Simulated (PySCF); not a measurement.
The PySCF input for the pyrrole radical cation, at the non-planar geometry of neutral triplet pyrrole (GFN2-xTB), not relaxed for the cation:
```python
from pyscf import gto, scf, dft

mol = gto.M(
    atom='''
C    -0.09069040   -1.14311339    0.47325266
C    -1.15216424   -0.34005161    0.23457278
C    -0.67499638    0.88543262   -0.32672686
N     0.71043910    0.77413531   -0.61033352
C     1.12254364   -0.38214900    0.11911854
H    -0.07267688   -2.13288630    0.88218847
H    -2.19048226   -0.55092279    0.40676778
H    -1.16843698    1.83898066   -0.33881735
H     1.26577454    1.61382546   -0.47662462
H     1.96459216   -0.30865605    0.79751756
''',
    basis='pcseg-1',
    charge=1,
    spin=1,
    verbose=4,
)

mf = dft.UKS(mol)
mf.xc = 'm062x'
mf = mf.density_fit(auxbasis='def2-universal-jkfit')
mf.kernel()
```

**Question.** Give the HOMO energy at the level DF-M062X/pcseg-1 in PySCF.

**Answer.** -14.32 eV

**Question.** Estimate the number of basis functions that DF-M062X/pcseg-1 returns for this input.

**Answer.** 95

**Question.** Estimate the Mulliken (on the basis functions themselves) charges in atom order that DF-M062X/pcseg-1 returns for this input.

**Answer.** C1 -0.07, C2 -0.07, C3 0.26, N4 -0.40, C5 0.24, H6 0.18, H7 0.17, H8 0.20, H9 0.26, H10 0.22

**Question.** Predict the nuclear repulsion energy from DF-M062X/pcseg-1.

**Answer.** 158.0993 Eh

**Question.** What is the computed total energy (DF-M062X/pcseg-1)?

**Answer.** -209.6954 Eh

**Question.** Give the <S^2> at the level DF-M062X/pcseg-1.

**Answer.** 0.774

These values belong to the state on which the SCF converged, which isn't shown to be the lowest.
